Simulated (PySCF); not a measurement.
**The first ionisation energy along the noble gases**

All values are computed (PySCF 2.14, energy differences of UHF-based or UKS calculations, no spin-orbit coupling). Values in eV. The last column holds reference values (NIST; (s) semi-empirical, (t) theoretical, else measured). Unmarked ones compare directly (S terms, centres of terms, or small fine structure); those marked * lie between the lowest fine-structure levels and include a spin-orbit shift.

```tsv
element	configurations	LDA	PBE	PBE0	MP2 (valence)	CCSD (valence)	CCSD(T) (valence)	reference
He (aug-cc-pVQZ, non-relativistic)	1s2 → 1s1	24.304	24.468	24.448	24.420	24.564	24.564	24.587
Ne (aug-cc-pVQZ, non-relativistic)	[Ne] → [He] 2s2 2p5	22.190	21.662	21.452	21.735	21.458	21.532	21.597
Ar (aug-cc-pV(Q+d)Z, non-relativistic)	[Ar] → [Ne] 3s2 3p5	15.992	15.705	15.715	15.847	15.676	15.739	15.819
Kr (aug-cc-pVQZ-PP with ECP10MDF, ECP)	[Kr] → [Ar] 3d10 4s2 4p5	14.284	13.990	14.040	14.139	14.034	14.089	14.222
Rn (aug-cc-pVQZ-PP with ECP60MDF, ECP)	[Rn] → [Xe] 4f14 5d10 6s2 6p5	11.918	11.610	11.664	11.639	11.591	11.642	10.748 *
```

Problem. Fill in the row of Xe (aug-cc-pVQZ-PP with ECP28MDF, ECP) ([Xe] → [Kr] 4d10 5s2 5p5).

Solution. LDA 12.610; PBE 12.324; PBE0 12.386; MP2 (valence) 12.410; CCSD (valence) 12.335; CCSD(T) (valence) 12.387; reference 12.565 (eV).

"Valence" correlates the outer s and p shells and, in groups 3 to 12 and the f block, the outer d or f shell, open or full, or the next shell where the ion has no valence electron left; the wider scheme adds the next inner shell.
